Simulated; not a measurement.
Input for the program: R-BLYP/def2-TZVPPD on H2O (SMILES O). Files ending in .json are basis or fitting sets from the Basis Set Exchange.

Input:
```yaml
crystal:
  periodic: [false, false, false]
  atoms:
    - {symbol: O, position_ang: [-0.13957094, 0.04763929, -0.29292109]}
    - {symbol: H, position_ang: [-0.19305451, 0.01711521, 0.66818321]}
    - {symbol: H, position_ang: [0.40526958, -0.70618005, -0.54001064]}
basis:
  gaussian:
    orbitals: def2-TZVPPD.json
hamiltonian:
  xc: {name: BLYP}
scf: {lower_state_search: off}
```

It printed:

```
WARN dft: RAYON_NUM_THREADS=1 ignored (pool sized by the plan → 1); use --threads N
Functional definition: BLYP
these checks for a lower state are left out or cut short: stability, starts, cluster_reference, orbital_swaps, neighbouring_geometries, increment
integrals: 0.01 GiB planned
302 factors; their error is unknown
mean field: 0.11 GiB planned
mean field evaluation 1: about -2074.1766 eV, gradient 6.3e1 eV
mean field evaluation 2: about -2037.6807 eV, gradient 1.4e2 eV
mean field evaluation 4: about -2080.3773 eV, gradient 1.2e0 eV
mean field evaluation 8: about -2080.3770 eV, gradient 1.9e-2 eV
mean field evaluation 16: about -2080.3770 eV, gradient 1.1e-6 eV
mean field -2080.37695694 eV, -76.4524430375 hartree, gradient 1.1e-6 eV, S^2 0.000000; 0 other end points of the search recorded, 0 dependent functions left out
reference -2080.37721051 eV, -76.4524523558 hartree; 5, 5 occupied and 69, 69 virtual orbitals, 302 factors
Total energy: -2080.37721051 eV, -76.4524523558 hartree
Checks for a lower state left out: stability, starts, cluster_reference, orbital_swaps, neighbouring_geometries, increment
```

Self-consistency was reached.

Cost: roughly 0.4 core-seconds.
